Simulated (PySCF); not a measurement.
# CF3 (trifluoromethyl radical) at 5 levels

Aim: a comparison of 5 runs (UB2PLYP/STO-6G, UM06-2X/STO-6G, UPBE0/STO-6G, UMP2/STO-6G, UCISD/STO-6G) of CF3 (trifluoromethyl radical). Input form: a Python script.

The results are computed with PySCF 2.14.0.

10 further runs of the same task are left out: 5 that didn't finish, 5 set aside as unsound or not needed.

### 1 The system as given

The species is CF3 (4 atoms), meant as a doublet with charge 0. SMILES: `F[C](F)F`. The C2–F3 distance was set to 3.675 Å, away from the relaxed value. At this shape a bond of the SMILES string is far longer than usual.

Bond lengths: F1–C2 1.313 Å, C2–F4 1.313 Å. Angles: F1–C2–F4 111.4°.

### 2 The energy at UB2PLYP/STO-6G (run 1)

Input file run.py:

```python
from pyscf import gto, dft, mp

system = gto.Mole()
system.atom = 'F -2.484601 1.798593 -0.659786; C -1.296601 1.714193 -1.211886; F 0.658900 -1.044900 0.227300; F -0.649001 2.853193 -1.131086'
system.spin = 1
system.max_memory = 1860
system.basis = 'sto-6g'
system.verbose = 4
system.build()

myscf = dft.UKS(system, xc='0.53*HF + 0.47*B88, 0.73*LYP')
myscf.conv_tol = 1e-10
myscf.grids.level = 5
myscf.kernel()
if not myscf.converged:
    myscf = myscf.newton().run(myscf.mo_coeff, myscf.mo_occ)

pt = mp.MP2(myscf, frozen=4).run()
energy = myscf.e_tot + 0.27 * pt.e_corr
print('PT2 part  %.8f' % (0.27 * pt.e_corr))
print('E = %.10f Eh' % energy)
```

Started as:

```
$ OMP_NUM_THREADS=1 python run.py
```

What it wrote:

```text
PySCF version 2.14.0

[... 55 lines left out ...]
[... the frontier-level lines of each cycle are left out ...]
[... 15 lines left out ...]
[... 3 lines left out ...]
[... 78 lines left out ...]
converged SCF energy = -335.375264860982  <S^2> = 0.75000079  2S+1 = 2.0000008
[... 1 line left out ...]
******** <class 'pyscf.mp.ump2.UMP2'> ********
nocc = (np.int64(13), np.int64(12)), nmo = (16, 16)
frozen orbitals 4
E(UMP2) = -335.517297228896  E_corr = -0.142032367913419
E(SCS-UMP2) = -335.517112982347  E_corr = -0.141848121364198
E_corr(same-spin) = -0.0329892924598908
E_corr(oppo-spin) = -0.109043075453528
PT2 part  -0.03834874
E = -335.4136136003 Eh
```

Run time: 18 s. Hardware: 1 thread of Arm Neoverse V1, shared host; peak memory 0.21 GiB.

### 3 The energy at UM06-2X/STO-6G (run 2)

Input file input.py:

```python
from pyscf import gto, dft

molecule = gto.Mole()
molecule.atom = '''
F     -4.695215     3.398848    -1.246815
C     -2.450221     3.239355    -2.290133
F      1.245141    -1.974575     0.429535
F     -1.226434     5.391753    -2.137443
'''
molecule.spin = 1
molecule.unit = 'bohr'
molecule.verbose = 3
molecule.basis = 'sto-6g'
molecule.max_memory = 1860
molecule.build()

mf = dft.UKS(molecule, xc='m06-2x')
mf.grids.level = 5
mf.conv_tol = 1e-10
mf.kernel()
if not mf.converged:
    mf = mf.newton().run(mf.mo_coeff, mf.mo_occ)

etot = mf.e_tot
print('E(%s) = %.9f' % ('M06-2X', etot))
```

Started as:

```
$ OMP_NUM_THREADS=1 python input.py
```

What it wrote:

```text
WARN: HOMO 0.164009646322351 >= LUMO 0.164011190743202

converged SCF energy = -335.696064112457  <S^2> = 0.75000048  2S+1 = 2.0000005
E(M06-2X) = -335.696064112
```

Wall time 27 s (1 thread of Arm Neoverse V1, shared host); peak memory 0.22 GiB.

Runs 3 to 4 aren't shown in full; the table further down has their settings and results.

### 4 A single-point energy at UCISD/STO-6G (run 5)

Input file input.py:

```python
from pyscf import gto, scf, ci

molecule = gto.M(
    atom='''
F     -4.695215     3.398848    -1.246815
C     -2.450221     3.239355    -2.290133
F      1.245141    -1.974575     0.429535
F     -1.226434     5.391753    -2.137443
''',
    max_memory=1860,
    verbose=3,
    spin=1,
    basis='sto-6g',
    unit='bohr',
    charge=0,
)

mf = scf.UHF(molecule)
mf.conv_tol = 1e-10
mf.kernel()
if not mf.converged:
    mf = mf.newton().run(mf.mo_coeff, mf.mo_occ)

cisd = ci.CISD(mf, frozen=4)
cisd.kernel()
energy = cisd.e_tot
print('E(%s) = %.9f' % ('CISD', energy))
```

Started as:

```
$ OMP_NUM_THREADS=1 python input.py
```

What it wrote:

```text
WARN: HOMO 0.175491444815789 >= LUMO 0.175500369739476

converged SCF energy = -334.528279877123  <S^2> = 0.75000013  2S+1 = 2.0000001
E(UCISD) = -334.635802103742  E_corr = -0.1075222266186363
E(CISD) = -334.635802104
```

Run time: 1.1 s. Hardware: 1 thread of Arm Neoverse V1, shared host; peak memory 0.1 GiB.

### 5 All runs side by side

| run | level | frozen core orbitals | integration grid | energy (Eh) | dipole moment (D) of the reference | HOMO energy (eV) | LUMO energy (eV) | wall time |
| --- | --- | --- | --- | --- | --- | --- | --- | --- |
| 1 | UB2PLYP/STO-6G | 4 | 5 | -335.413614 | 1.06 | -5.90 | 3.38 | 18 s |
| 2 | UM06-2X/STO-6G | – | 5 | -335.696064 | 1.16 | -5.64 | 2.78 | 27 s |
| 3 | UPBE0/STO-6G | – | 5 | -335.499000 | 1.25 | -3.99 | 0.53 | 47 s |
| 4 | UMP2/STO-6G | 4 | – | -334.618796 | 0.79 | -8.97 | 6.43 | 1.1 s |
| 5 | UCISD/STO-6G | 4 | – | -334.635802 | 0.79 | -8.97 | 6.43 | 1.1 s |

### 6 Results

| quantity | value |
| --- | --- |
| run 5: total energy | -334.63580 Eh |
| run 5: dipole moment (Hartree–Fock density) | 0.79 D |
| run 5: HOMO energy (Hartree–Fock orbitals) (highest over α and β) | -8.97 eV |
| run 5: LUMO energy (Hartree–Fock orbitals) (lowest over α and β) | 6.43 eV |
| run 5: correlation energy (4 core orbitals frozen) | -107.5 mEh |
| run 5: ⟨S²⟩ of the reference determinant | 0.750 |

**Reading.** Over runs 1, 2, 3 the dipole moment (its size) runs from 1.06 D (UB2PLYP/STO-6G) to 1.25 D (UPBE0/STO-6G). A double hybrid's value is that of its SCF part. Totals of different functionals can't be ranked against each other. In runs 1, 2, 3, 4, 5 the basis is minimal, so the values are rough. All runs together took 94 s, the longest 47 s.
